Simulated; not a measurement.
Gas-phase electronic energies from the program, PBE0-D4/def2-TZVP geometries. CCSD(T)/CBS is the MP2 limit (def2-TZVPP, def2-QZVPP) plus CCSD(T) − MP2 in def2-TZVPP, frozen cores. This one scheme is used for every species. DFT in def2-TZVPP. B3LYP here is the variant with VWN-RPA as its local correlation; programs differ in this. HSE06 is defined as in plane-wave codes. Each species was taken in one conformer, which may not be the lowest.

Consider the formal hydrolysis of a C–N bond: `NC(O)(O)F` + H₂O → `OC(O)(O)F` + NH₃.

```json
{"level": "LDA (SPW92)", "ΔE (kJ/mol)": "7.7", "difference from CCSD(T)/CBS": "-2.8"}
{"level": "B97M-V", "ΔE (kJ/mol)": "2.7", "difference from CCSD(T)/CBS": "-7.8"}
{"level": "PBE0-D4", "ΔE (kJ/mol)": "7.1", "difference from CCSD(T)/CBS": "-3.4"}
{"level": "B3LYP-D4", "ΔE (kJ/mol)": "7.3", "difference from CCSD(T)/CBS": "-3.2"}
{"level": "HSE06-D4", "ΔE (kJ/mol)": "6.9", "difference from CCSD(T)/CBS": "-3.6"}
{"level": "B2PLYP", "ΔE (kJ/mol)": "6.3", "difference from CCSD(T)/CBS": "-4.2"}
{"level": "revPBE", "ΔE (kJ/mol)": "4.6", "difference from CCSD(T)/CBS": "-5.9"}
{"level": "B3LYP", "ΔE (kJ/mol)": "5.0", "difference from CCSD(T)/CBS": "-5.5"}
{"level": "HF/def2-SVP", "ΔE (kJ/mol)": "-0.8", "difference from CCSD(T)/CBS": "-11.3"}
{"level": "SCS-MP2/def2-QZVPP", "ΔE (kJ/mol)": "9.9", "difference from CCSD(T)/CBS": "-0.6"}
{"level": "CCSD(T)/CBS", "ΔE (kJ/mol)": "10.5", "difference from CCSD(T)/CBS": "0"}
```

Largest T1 diagnostic among the species: 0.011.

Leaving LDA and LC-ωPBE aside and taking each functional with its dispersion term where it has one, the values, not all of them listed here, spread over 6.5 kJ/mol, from B97M-V to revPBE-D4. In def2-TZVPP, CCSD(T) changes the Hartree–Fock value by +6.5 kJ/mol (the triples alone add +0.3 kJ/mol) and MP2 changes it by +9.0 kJ/mol. At CCSD(T), def2-SVP lies −9.0 kJ/mol from the extrapolated value and def2-TZVPP −3.3 kJ/mol.

CCSD(T)/CBS has its own doubt, a few kJ/mol and more with outer-core shells, so smaller differences from it don't rank the levels.

Wall-clock times of runs on species here (3 to 9 atoms): PBE0-D4/def2-TZVPP single point (4 runs), 0.2 to 2.7 s each; LC-wPBE/def2-TZVPP single point (3 runs), 0.75 to 2.4 s each; CCSD(T)/def2-SVP single point (4 runs), 0.15 to 4.9 s each; CCSD(T)/def2-QZVPP single point (2 runs), 1.4 to 10 s each; MP2/def2-QZVPP single point (2 runs), 12 to 20 s each; PBE0-D4/def2-TZVP vibrational analysis (4 runs), 0.8 s to 1.8 min each. They ran on 2 threads of various AMD EPYC and Intel Xeon processors (where recorded). Some hosts were shared, and the program was a development build.
